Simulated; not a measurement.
Basis-set extrapolation for C₄H₅FO (`COC1(F)C=C1`) (PBE0-D4/def2-TZVP geometry, frozen core). Multiplicity 1, RHF reference.

```json
{"": "HF", "def2-TZVPP": "-328.710165", "def2-QZVPP": "-328.724742"}
{"": "MP2 correlation", "def2-TZVPP": "-1.122916", "def2-QZVPP": "-1.207869"}
{"": "CCSD(T) correlation", "def2-TZVPP": "-1.196713", "def2-QZVPP": "not run"}
```

Energies in hartree. Use E(X) = E(∞) + A·exp(−7.88·√X) for Hartree–Fock and E(X) = E(∞) + B·X^(−2.97) for correlation, with X = 3 and 4, and add CCSD(T) minus MP2 of the smaller set to the MP2 limit.

Task: What is the CCSD(T) energy at the basis-set limit?

Result: HF limit: -328.724742 + (-0.014577) × 0.13774 = -328.72675. MP2 limit: -1.207869 + (-0.084953) × 0.74074 = -1.27080. Higher-order term: -1.196713 − (-1.122916) = -0.07380. Total: -330.07135 hartree, 431.8 kJ/mol below CCSD(T)/def2-TZVPP.

Wall times of runs on this molecule (11 atoms): PBE0-D4/def2-TZVPP single point, 2.6 s; CCSD(T)/def2-TZVPP single point, 3.7 min. They ran on 4 threads of Arm Neoverse V2. The hosts were shared, and the program was a development build.
